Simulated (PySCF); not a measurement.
A run for PySCF: R-BP86/6-31G* on ClF, 2S+1 = 1, a point of a bond scan (R = 1.668 Å).

```python
from pyscf import gto, scf, dft, mp
from pyscf.data.elements import chemcore

mol = gto.M(
    atom='''
    F     0.00000000    0.00000000    0.00000000
    Cl    0.00000000    0.00000000    1.66812600
    ''',
    basis='6-31g*',
    cart=True,
    charge=0, spin=0, verbose=3, max_memory=1800)
mf = dft.RKS(mol, xc='b88,p86')
mf.conv_tol = 1e-8
mf.max_cycle = 100
mf.kernel()
if not mf.converged:
    mf = mf.newton().run(mf.mo_coeff, mf.mo_occ)
```

Program output:

```
converged SCF energy = -559.973934312292
```

The run converged.

Cost: very roughly 1.4 core-seconds.
